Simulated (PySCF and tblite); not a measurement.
Values are calculated unless marked as measured or tabulated.
**Conformers and averaged properties: C₄H₈, numbered as in [CH2:1]=[CH:2][CH2:3][CH3:4]**

Search: ETKDG and KDG, MMFF94s, GFN2-xTB, 60 starts; geometries at PBE0-D3(BJ)/def2-SVP. Energies: TPSS-D3(BJ)/def2-TZVP (IEF-PCM, chloroform), with GFN2-xTB thermal terms (modes under about 100 cm⁻¹ blended into free rotors). Symmetry numbers and mirror images are counted. Conformers within 3 kcal/mol (GFN2-xTB free energy) were kept, 3 at most. GIAO shieldings: wB97X-D/pcSseg-1 (IEF-PCM, chloroform). Couplings: B3LYP/pcJ-1 (gas phase; spin-dipole term only for pairs with B, N, F, Si or P). TDDFT excitations: wB97X-D/def2-SVPD (IEF-PCM, chloroform). Couplings are for ¹³C, ¹H. Shifts are against TMS (¹H), TMS (¹³C) at the same level; of two unlike H on one atom, a is the less shielded. (PySCF 2.14, tblite 0.8.)

Torsions listed: C1–C2–C3–C4. Of a mirror pair one member is shown.

| conformer | shape | symmetry | E(GFN2, own minimum) kcal/mol | E(DFT) kcal/mol | G(298.15 K) kcal/mol | weight % | dipole D |
| --- | --- | --- | --- | --- | --- | --- | --- |
| 1 | -120° | C1 (pair) | 0.00 | 0.00 | 0.00 | 75.7 | 0.53 |
| 2 | 0° | Cs | 0.69 | 0.09 | 0.67 | 24.3 | 0.64 |

Weights (%) against temperature:

| T (K) | 1 | 2 | S(mix) cal/mol/K |
| --- | --- | --- | --- |
| 200 | 78.4 | 21.6 | 2.12 |
| 250 | 76.8 | 23.2 | 2.13 |
| 298.15 | 75.7 | 24.3 | 2.14 |
| 350 | 74.7 | 25.3 | 2.15 |
| 400 | 74.0 | 26.0 | 2.16 |

Averaged shifts at 298.15 K. ¹H: 6.16 (H2, 1H), 5.37 (H1a, 1H), 5.27 (H1b, 1H), 2.01 (H3, 2H), 1.03 (H4, 3H) ppm. ¹³C: 152.6 (C2), 121.9 (C1), 30.8 (C3), 15.5 (C4) ppm.

Averaged couplings (Hz): ¹J(C1,C2) 76.9, ¹J(C1,H1b) 168.3, ¹J(C1,H1a) 163.7, ²J(C1,H2) 0.9, ³J(C1,H3) 7.0, ¹J(C2,C3) 44.9, ²J(H1b,C2) -0.7, ²J(H1a,C2) -1.4, ¹J(C2,H2) 157.4, ²J(C2,H3) -6.3, ³J(C2,H4) 5.8, ¹J(C3,C4) 36.9, ³J(H1b,C3) 12.2, ³J(H1a,C3) 7.5, ²J(H2,C3) 5.6, ¹J(C3,H3) 131.0, ²J(C3,H4) -3.5, ⁴J(H1b,C4) -1.1, ⁴J(H1a,C4) -1.3, ³J(H2,C4) 4.0, ²J(H3,C4) -4.3, ¹J(C4,H4) 132.9, ²J(H1b,H1a) 2.2, ³J(H1b,H2) 11.3, ⁴J(H1b,H3) -1.9, ³J(H1a,H2) 18.1, ⁴J(H1a,H3) -2.2, ³J(H2,H3) 7.4, ²J(H3,H3) -16.8, ³J(H3,H4) 8.3, ²J(H4,H4) -13.9.

Coordinates of conformer 1 (Å):

```xyz
12

C     2.019    0.094    0.052
C     0.837   -0.511   -0.075
C    -0.449    0.162   -0.438
C    -1.526    0.002    0.631
H     2.921   -0.459    0.326
H     2.129    1.171   -0.117
H     0.776   -1.592    0.110
H    -0.263    1.231   -0.634
H    -0.821   -0.266   -1.387
H    -1.206    0.452    1.584
H    -1.744   -1.060    0.824
H    -2.467    0.485    0.326
```

Shifts are unscaled: against experiment ¹³C can be off by 15 ppm or more and ¹H by 0.8 ppm.

Search and properties took 110 s on 1 thread of Intel Xeon Platinum 8375C @ 2.90GHz, shared host (rough), launched as `OMP_NUM_THREADS=1 python ens_run.py task.json out`.
